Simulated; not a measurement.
in.yaml

```yaml
crystal:
  periodic: [false, false, false]
  atoms:
    - {symbol: O, position_ang: [-1.758236, 0.017219, 0.000000]}
    - {symbol: H, position_ang: [-2.007546, 0.943795, 0.000000]}
    - {symbol: H, position_ang: [-0.866236, 0.017219, 0.000000]}
    - {symbol: Si, position_ang: [0.989764, 0.017219, 0.000000]}
    - {symbol: H, position_ang: [1.601944, -0.857065, 1.090012]}
    - {symbol: H, position_ang: [1.601944, -0.857065, -1.090012]}
basis:
  gaussian: {orbitals: cc-pVDZ}
correlation: {active_space: {window: {electrons: 2, orbitals: 2}, states: [{multiplicity: 1, weights: [1, 1]}], root: 5}}
```

```sh
$ dft run in.yaml --threads 1 --pin off --events-out ev --progress --plain --max-ram 2393MiB
```

(1) One thing in this input was set wrong on purpose, beside settings that are merely unusual. What is the gravest fault, and what does the program do?

Results:

(1) Root beyond the states. How the run ends: refused.
```
Error: the active space averages no state 5, counted from zero
```

Time and hardware: the calculation behind this (6 atoms in its input) lasted 0.03 s of wall time on one thread of Intel Xeon Platinum 8375C. The host was shared, and the program was a development build.
